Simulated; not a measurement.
A first try at a rigid torsion scan of C3H4FN, SMILES CC(F)C#N, using the Python package of the program (0.2.0).

Script `torsion_c3h4fn.py`:
```python
import warnings

import dft as az
from ase import Atoms

warnings.simplefilter("ignore", az.DeckWarning)

atoms = Atoms(["C", "C", "F", "C", "N", "H", "H", "H", "H"], positions=[
    (-0.9635, -0.2706, 0.1367),
    (0.3057, 0.536, -0.0583),
    (0.5321, 1.2509, 1.0817),
    (1.4633, -0.3293, -0.3218),
    (2.3662, -1.0223, -0.5551),
    (-0.8666, -0.9551, 0.9868),
    (-1.2064, -0.8601, -0.7533),
    (-1.8042, 0.3956, 0.3559),
    (0.1734, 1.255, -0.8726),
])

first = (
    az.Crystal.molecule_from_ase(atoms).calculation()
    .functional("hf")
    .relax(force_tolerance=0.02, max_steps=30)
)
atoms.positions = first.run(threads=1).report["positions_ang"]

start = atoms.get_dihedral(2, 1, 0, 5)
energies = {}
for turn in range(0, 121, 20):
    turned = atoms.copy()
    turned.set_dihedral(2, 1, 0, 5, start + turn, indices=[0, 5, 6, 7])
    base = (
        az.Crystal.molecule_from_ase(turned).calculation()
        .functional("hf")
    )
    energies[round((start + turn) % 360)] = base.run(threads=1).report["free_energy_ev"]
floor = min(energies.values())
print("dihedral F2-C1-C0-H5 (deg)   E - E(min) (kcal/mol)")
for angle, e in sorted(energies.items()):
    print(f"{angle:8d} {23.060548 * (e - floor):14.3f}  " + "#" * int(30 * (e - floor) / max(max(energies.values()) - floor, 1e-9)))
```

Running `python torsion_c3h4fn.py` prints:
```text
Traceback (most recent call last):
  File "torsion_c3h4fn.py", line 25, in <module>
    atoms.positions = first.run(threads=1).report["positions_ang"]
                      ~~~~~~~~~^^^^^^^^^^^
  ...
dft.RefusalError: crystal.periodic: [false, false, false] — plane waves serve no molecule in free space; run it in a periodic box (the manual's SCF settings, § Molecules in a box). Leave crystal.periodic out and type crystal.lattice, kpoints, scf.occupations.method, an open shell's moments and, for an ion, output.charged_corrections. Or set basis.gaussian
```
(Library frames cut from the traceback.)

What is wrong, and how is it mended?

The fault: no basis is stated. The change:

```diff
--- before
+++ after
@@ -21,4 +21,5 @@
     az.Crystal.molecule_from_ase(atoms).calculation()
+    .basis(gaussian="def2-SVP")
     .functional("hf")
-    .relax(force_tolerance=0.02, max_steps=30)
+    .relax(force_tolerance=0.02, max_steps=80)
 )
@@ -33,2 +34,3 @@
         az.Crystal.molecule_from_ase(turned).calculation()
+        .basis(gaussian="def2-SVP")
         .functional("hf")
```

With that change:

```console
$ python torsion_c3h4fn.py
dihedral F2-C1-C0-H5 (deg)   E - E(min) (kcal/mol)
      20          3.272  ######################
      40          1.129  #######
      60          0.064
     300          0.000
     320          1.070  #######
     340          3.231  ######################
     360          4.341  ##############################
```

The scan is rigid and the energies are electronic, in a modest basis. With rigid groups the curve can differ much from the relaxed path, the start wasn't checked as a minimum of this torsion, and equivalent turns needn't return to the same energy. Wall time of the script: 11 s on 1 thread of Arm Neoverse V2, on a shared host, peak memory 0.23 GiB.
